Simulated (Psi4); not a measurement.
# PHF2 (difluorophosphine): BHLYP/def2-TZVPP

Aim: the vertical singlet–triplet gap of PHF2 (difluorophosphine) at BHLYP/def2-TZVPP, from 2 runs. 

The results are computed with Psi4 1.11.

1 further run of the same task is left out (set aside as unsound or not needed).

### Step 1. The structure to begin with

The species is PHF2 (4 atoms), meant as a singlet with charge 0. SMILES: `FPF`. The coordinates come from a GFN2-xTB relaxation.

Bond lengths: F1–P2 1.617 Å, P2–F3 1.617 Å, P2–H4 1.418 Å. Angles: F1–P2–F3 94.7°, F1–P2–H4 92.6°, F3–P2–H4 92.6°.

### Step 2. Energy and forces at BHLYP/def2-TZVPP

The input, input.inp:

```
memory 1600 MB

molecule {
  0 1
  F
  P 1 R2
  F 2 R3 1 A3
  H 2 R4 3 A4 1 D4

  R2 = 1.616743
  R3 = 1.616712
  A3 = 94.74837
  R4 = 1.418362
  A4 = 92.61156
  D4 = 92.79116
  symmetry c1
  no_reorient
  no_com
}

set {
  basis                def2-TZVPP
  puream               true
  e_convergence        1e-09
  d_convergence        1e-08
  scf_type             pk
  dft_radial_points    99
  dft_spherical_points 590
}

gradient('bhhlyp')
```

Launch:

```sh
psi4 input.inp input.out -n 1
```

input.out:

```text
[...]
  Running in c1 symmetry.
[...]
  Nuclear repulsion =  116.320287340237300
[...]
  Multiplicity = 1
[...]
  Nalpha       = 17
  Nbeta        = 17
[...]
    Number of basis functions: 118
[...]
   @RKS iter   1:  -541.65358636997030   -4.14864e-01   4.07335e-03 ADIIS/DIIS
[...]
   @RKS iter  11:  -541.71490211362470   -1.70530e-12   2.34948e-09 DIIS
[...]
    Orbital Energies [Eh]
    ---------------------
    Doubly Occupied:
       1A    -78.290558     2A    -25.320468     3A    -25.320424
       4A     -7.017866     5A     -5.080605     6A     -5.078773
       7A     -5.074045     8A     -1.390980     9A     -1.357291
      10A     -0.757590    11A     -0.613502    12A     -0.603561
      13A     -0.582750    14A     -0.539508    15A     -0.515568
      16A     -0.500209    17A     -0.355021
[...]
  @RKS Final Energy:  -541.71490211362470
   => Energetics <=
    Nuclear Repulsion Energy =            116.3202873402373001
    One-Electron Energy =                -982.7971758313428836
    Two-Electron Energy =                 347.7360930162489012
    DFT Exchange-Correlation Energy =     -22.9741066387680526
    Empirical Dispersion Energy =           0.0000000000000000
    VV10 Nonlocal Energy =                  0.0000000000000000
    Total Energy =                       -541.7149021136247029
[...]
 Multipole Moments:
 ------------------------------------------------------------------------------------
     Multipole            Electronic (a.u.)      Nuclear  (a.u.)        Total (a.u.)
 ------------------------------------------------------------------------------------
 L = 1.  Multiply by 2.5417464519 to convert [e a0] to [Debye]
 Dipole X            :          1.1530965           -1.3648141           -0.2117176
 Dipole Y            :         -0.2456382            0.7698549            0.5242167
 Dipole Z            :         -0.2248500            0.7074877            0.4826377
 Magnitude           :                                                    0.7433483
[...]
  -Total Gradient:
     Atom            X                  Y                   Z
    ------   -----------------  -----------------  -----------------
       1       -0.005174191977    -0.007217642337    -0.023798439589
       2        0.012949974882     0.037265801697     0.034357954649
       3       -0.005108684149    -0.024339423643    -0.005228191450
       4       -0.002653924990    -0.005691919294    -0.005315840001
[...]
```

Run time: 42 s. Hardware: 1 thread of Intel Xeon at 2.70GHz, shared host; peak memory 0.7 GiB.

### Step 3. The triplet at the same level

The input, job.py:

```python
import psi4

psi4.set_memory(1600000000)
psi4.set_num_threads(1)
psi4.set_output_file('psi4.out', False)

molecule = psi4.geometry("""
0 3
F      2.26899416     1.14116781    -0.46118766
P     -0.03930630    -0.81828921    -0.86927402
F     -2.22451000     1.25757494    -0.36970602
H     -0.00517785    -1.58045355     1.70016770
units bohr
symmetry c1
""")

psi4.set_options({
    'basis': 'def2-TZVPP',
    'reference': 'uks',
    'puream': True,
    'e_convergence': 1e-09,
    'd_convergence': 1e-08,
    'scf_type': 'pk',
    'dft_radial_points': 99,
    'dft_spherical_points': 590,
    'maxiter': 200,
})

E, wfn = psi4.gradient("BHHLYP", return_wfn=True)
psi4.oeprop(wfn, "MAYER_INDICES", "WIBERG_LOWDIN_INDICES", "DIPOLE")
print('gradient / Eh bohr^-1')
print(E.np.round(6))
print(f'energy = {wfn.energy():.10f} Eh')
for k, v in sorted(psi4.core.scalar_variables().items()):
    print(f'{k:45s} {v:18.10f}')
```

Launch:

```sh
python job.py
```

psi4.out:

```text
[...]
  Running in c1 symmetry.
[...]
  Nuclear repulsion =  116.320293543093484
[...]
  Multiplicity = 3
[...]
  Nalpha       = 18
  Nbeta        = 16
[...]
    Number of basis functions: 118
[...]
   @UKS iter   1:  -541.46587373341617   -2.27152e-01   4.21339e-03 DIIS/ADIIS
[...]
   @UKS iter  17:  -541.54101688928768   -8.67431e-11   6.82291e-09 DIIS
[...]
   @S^2 Observed:                2.006126709E+00
[...]
    Orbital Energies [Eh]
    ---------------------
    Alpha Occupied:
       1A    -78.318014     2A    -25.328237     3A    -25.328153
       4A     -7.041166     5A     -5.106843     6A     -5.104677
       7A     -5.101100     8A     -1.404012     9A     -1.370495
      10A     -0.786092    11A     -0.635381    12A     -0.621007
      13A     -0.600699    14A     -0.552036    15A     -0.530719
      16A     -0.522914    17A     -0.422220    18A     -0.185392
    Alpha Virtual:
      19A     -0.008869    20A      0.090840    21A      0.205667
      22A      0.247556    23A      0.250161    24A      0.300793
      25A      0.301890    26A      0.317335    27A      0.401447
[...]
  @UKS Final Energy:  -541.54101688928768
   => Energetics <=
    Nuclear Repulsion Energy =            116.3202935430934843
    One-Electron Energy =                -982.3043986012678488
    Two-Electron Energy =                 347.3992485461044453
    DFT Exchange-Correlation Energy =     -22.9561603772178060
    Empirical Dispersion Energy =           0.0000000000000000
    VV10 Nonlocal Energy =                  0.0000000000000000
    Total Energy =                       -541.5410168892876754
[...]
  -Total Gradient:
     Atom            X                  Y                   Z
    ------   -----------------  -----------------  -----------------
       1        0.017668398770    -0.016085038787     0.015198114676
       2       -0.000642644181     0.005447706400    -0.045826585711
       3       -0.017938878749    -0.015073884987     0.016011500572
       4        0.000912253415     0.025692221850     0.014598391838
[...]
 Multipole Moments:
 ------------------------------------------------------------------------------------
     Multipole            Electronic (a.u.)      Nuclear  (a.u.)        Total (a.u.)
 ------------------------------------------------------------------------------------
 L = 1.  Multiply by 2.5417464519 to convert [e a0] to [Debye]
 Dipole X            :         -0.0055237           -0.0109748           -0.0164985
 Dipole Y            :          0.7071780           -1.3196850           -0.6125069
 Dipole Z            :         -1.1410115            1.1019271           -0.0390844
 Magnitude           :                                                    0.6139744
[...]
```

The script printed:

```text
gradient / Eh bohr^-1
[[ 0.017668 -0.016085  0.015198]
 [-0.000643  0.005448 -0.045827]
 [-0.017939 -0.015074  0.016012]
 [ 0.000912  0.025692  0.014598]]
energy = -541.5410168893 Eh
CURRENT ENERGY                                   -541.5410168893
CURRENT REFERENCE ENERGY                         -541.5410168893
DD SOLVATION ENERGY                                 0.0000000000
DFT FUNCTIONAL TOTAL ENERGY                      -541.5410168893
DFT TOTAL ENERGY                                 -541.5410168893
DFT VV10 ENERGY                                     0.0000000000
DFT XC ENERGY                                     -22.9561603772
GRID ELECTRONS ALPHA                               17.9999997811
GRID ELECTRONS BETA                                15.9999998648
GRID ELECTRONS TOTAL                               33.9999996459
NUCLEAR REPULSION ENERGY                          116.3202935431
ONE-ELECTRON ENERGY                              -982.3043986013
PCM POLARIZATION ENERGY                             0.0000000000
PE ENERGY                                           0.0000000000
SCF ITERATION ENERGY                             -541.5410168893
SCF ITERATIONS                                     17.0000000000
SCF TOTAL ENERGY                                 -541.5410168893
TWO-ELECTRON ENERGY                               347.3992485461
XC GRID RADIAL POINTS                              99.0000000000
XC GRID SPHERICAL POINTS                          590.0000000000
XC GRID TOTAL POINTS                           225432.0000000000
```

Run time: 51 s. Hardware: 1 thread of Intel Xeon at 2.70GHz, shared host; peak memory 0.7 GiB.

### Step 4. Results

At BHLYP/def2-TZVPP:

| quantity | value |
| --- | --- |
| singlet: total energy | -541.71490 Eh |
| singlet: dipole moment | 1.89 D |
| singlet: HOMO energy | -9.66 eV |
| singlet: LUMO energy | 0.06 eV |
| singlet: HOMO–LUMO gap | 9.72 eV |
| singlet: largest force on an atom | 2.690 eV/Å |
| triplet: total energy | -541.54102 Eh |
| triplet: dipole moment | 1.56 D |
| triplet: HOMO energy (highest over α and β) | -5.04 eV |
| triplet: LUMO energy (lowest over α and β) | -4.66 eV |
| triplet: ⟨S²⟩ | 2.006 |
| triplet: largest force on an atom | 2.373 eV/Å |
| vertical energy of the triplet above the singlet | 4.732 eV |

What this shows: At this shape the triplet lies 4.73 eV (457 kJ/mol) above the singlet. The largest force (singlet) is 2.69 eV/Å: the shape isn't a stationary point for this species at this level.
